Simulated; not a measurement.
## One arrangement of a pair

The pair of CO2 (SMILES O=C=O, atoms 1–3) and CH3F (SMILES CF, atoms 4–8), both closed shells, in one local arrangement (a lower one may exist), relaxed at PBE0-D4/def2-TZVP:

```json
{"atom": "O1", "x (Å)": "-1.0486", "y (Å)": "-0.4327", "z (Å)": "-1.7932"}
{"atom": "C2", "x (Å)": "-0.0394", "y (Å)": "-0.1044", "z (Å)": "-2.2568"}
{"atom": "O3", "x (Å)": "0.9579", "y (Å)": "0.2191", "z (Å)": "-2.7422"}
{"atom": "C4", "x (Å)": "-0.0170", "y (Å)": "0.0511", "z (Å)": "1.4060"}
{"atom": "F5", "x (Å)": "0.8874", "y (Å)": "0.3124", "z (Å)": "0.3950"}
{"atom": "H6", "x (Å)": "0.4017", "y (Å)": "-0.7130", "z (Å)": "2.0636"}
{"atom": "H7", "x (Å)": "-0.9483", "y (Å)": "-0.3037", "z (Å)": "0.9612"}
{"atom": "H8", "x (Å)": "-0.1937", "y (Å)": "0.9712", "z (Å)": "1.9663"}
```

Program: an electronic-structure code. Basis: def2-TZVPPD, with def2-QZVPPD for the basis limit. Cores are frozen in the correlated methods. B3LYP uses VWN-RPA correlation. Extrapolation: Hartree–Fock as exp(−7.88 √X), correlation as X^−2.97. Interaction energies count from these two fragments, frozen as in the pair, with the counterpoise correction; negative means bound.

Question: What is the interaction energy by CCSD(T) at an estimated basis limit (MP2 extrapolated from triple and quadruple zeta, plus CCSD(T) − MP2 in triple zeta)? (An estimate is asked for; the value comes from the calculation.)

Answer: The calculation gives: -9.7 kJ/mol. Hartree–Fock alone gives -4.3 kJ/mol at the basis limit. It counts from the two fragments frozen as in the pair.

The same quantity by other methods in triple zeta, and each one's difference from that estimate:
```csv
method,E_int (kJ/mol),difference
PBE-D4,-8.8,0.8
revPBE-D4,-7.2,2.4
BLYP-D4,-8.2,1.5
r2SCAN-D4,-10.1,-0.5
B97M-V,-9.5,0.2
PBE0-D4,-9.0,0.7
B3LYP-D4,-9.3,0.4
HSE06-D4,-8.9,0.8
wB97X-V,-10.0,-0.3
wB97M-V,-9.8,-0.1
B2PLYP,-6.4,3.3
HF,-4.3,5.4
MP2,-8.2,1.4
CCSD,-8.0,1.6
CCSD(T),-8.8,0.9
```
Differences are method less estimate.

Question: Which atoms make the shortest contact between the fragments?

Answer: O1 and H7, 2.76 Å apart.

Basis-set superposition shift (counterpoise-corrected less uncorrected): CCSD(T) 1.8; MP2 1.7; HF 0.2; PBE0-D4 0.2; wB97M-V 0.2 kJ/mol.

The T1 diagnostic stays at or below 0.019.

For scale, one of the runs: CCSD(T)/def2-TZVPPD, 245 basis functions, launched by `dft run in.yaml --threads 4 --pin off --events-out ev --progress --plain --max-ram 9574MiB`. The run took 2.9 min on 4 CPU threads of an Arm Neoverse V1 (shared host), with 5.4 GiB of host memory at its peak.
